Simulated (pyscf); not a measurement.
Optimised with ωB97X-D3(BJ)/def2-SVP in PySCF.

Task: Estimate the classical barrier height and the reaction energy of `[OH][NbH]([F])([F])[F]` -> `[OH2]` + `[F][Nb]([F])[F]` [singlet] at ωB97M-D3(BJ)/def2-TZVP. The step runs on the singlet surface, breaks Nb–O, H–Nb and forms H–O; take the reactant's lowest minimum found as zero.

Result: ΔE‡ = 48.4 kcal/mol, ΔE = +48.4 kcal/mol. Zero-point energy shifts the barrier by -1.5 kcal/mol. It is a 1,1-elimination, with an imaginary mode of 1319i cm⁻¹. On the product side the descent ends in an adduct with a Nb–O contact, 21.0 kcal/mol under the separated species and 18.1 kcal/mol under the saddle at ωB97X-D3(BJ)/def2-TZVP. What is counted as broken (Nb–O) persists as a longer contact in the product adduct; parting that adduct is a step of its own. At ωB97X-D3(BJ)/def2-TZVP the barrier from the zero used here is 50.7 kcal/mol. The same reactants have a lower exit, to O=Nb(F)(F)–F + H₂ (barrier +26.2 kcal/mol at ωB97M-D3(BJ)/def2-TZVP, against +48.4 kcal/mol here). F–Nb(F)–F [singlet] is an excited spin state, 2.3 kcal/mol over the triplet at ωB97X-D3(BJ)/def2-TZVP. This is the saddle that the search found; another between the same sides may lie lower. A restricted singlet here is unstable towards spin polarisation, as is usual where a triplet lies low; its energy is less safe. Elements past Kr carry the def2 core potentials, without spin-orbit coupling.
